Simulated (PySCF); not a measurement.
System: zinc-blende GaP. Method: Hartree–Fock (GTH pseudopotentials, Gaussian basis, DZ basis; PySCF).

The same calculation (at the measured cell, 20.240 Å³/atom) with different numerical settings:

```csv
run,k mesh,gap on the mesh (eV),total energy (eV/atom)
1,2×2×2,8.969,-1125.6195
2,3×3×3,8.541,-1126.0261
3,4×4×4,7.782,-1126.0618
```

In the column total energy (eV/atom) the first row differs from the last by +0.4423 and the next to last by +0.0357.

The last row is no converged limit: the gap still changes strongly with the k mesh, and the small basis stays fixed. The 3×3×3 mesh also misses the X point, where the lowest empty level lies on the other two meshes, so its gap is taken between different k-points.

Spin–orbit coupling is not included.
